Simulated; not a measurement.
**Worked example: C4H6F2 → C4H5F + HF**

Species: C4H6F2 `FC1CCC1F`, singlet; C4H5F `FC1=CCC1`, singlet; HF (hydrogen fluoride), singlet. This is a balance of energies; it says nothing on the path, which may need atoms to shift.

Shapes, held fixed at every level: PBE0-D4/def2-TZVP. Programs: an electronic-structure code. The zero-point and thermal change to 298 K, harmonic and unscaled (PBE0-D4/def2-TZVP), is -12.1 kJ/mol.

At CCSD(T)/CBS estimate; 1 Eh = 2625.50 kJ/mol:

```
species  energy (Eh)
 C4H6F2  -355.372833
  C4H5F  -254.947604
     HF  -100.395703
```

Task: Work out ΔH(298 K) of the reaction at this level.

Result: 
1. Products less reactants: (-254.947604) + (-100.395703) − [(-355.372833)] = 0.029526 Eh = +77.5 kJ/mol.
2. With the thermal change: +77.5 + (-12.1) = +65.4 kJ/mol.

Other levels give +63.3 (MP2/def2-TZVPP) to +81.7 kJ/mol (PBE0-D4/def2-TZVPP). No measured value is set beside it here. The CBS estimate extrapolates MP2 from def2-TZVPP and def2-QZVPP and adds CCSD(T) − MP2 in the triple-zeta set, cores frozen.

Timing: 18 of the runs behind this (inputs of 2 to 12 atoms) took 0.15 s to 5 min of wall time each (median 2.8 s), on 2 to 4 threads of AMD EPYC 9R45 (where recorded). Some hosts were shared with other jobs. The program was a development build.
